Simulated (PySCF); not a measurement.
Gas-phase reaction: C4H8 (1-butene) + 2 H2 → 2 C2H6

Energies from PySCF, thermal terms from the rigid-rotor harmonic-oscillator model, ideal gas at 1 bar. The comparison is the NASA 1993 polynomial table, which mixes measured and estimated data. † marks an energy on the PBE0/def2-TZVP geometry and frequencies; other levels use their own. CCSD(T) freezes the core. 6-31G* has spherical d functions here. All species are closed-shell singlets. CCSD(T) isn't extrapolated to the basis-set limit.

Levels: a) CCSD(T)/def2-SVP†; b) M06-2X/def2-TZVP†; c) HF/6-31G*.

Task: Order the levels by the distance of their ΔH°(298 K) from the table for this reaction, closest first.

Result: b (-2 kJ), a (-15 kJ), c (-45 kJ)

The table gives -167 kJ. The order holds for this reaction alone, and for the 1993 entries, some of which have been revised since.
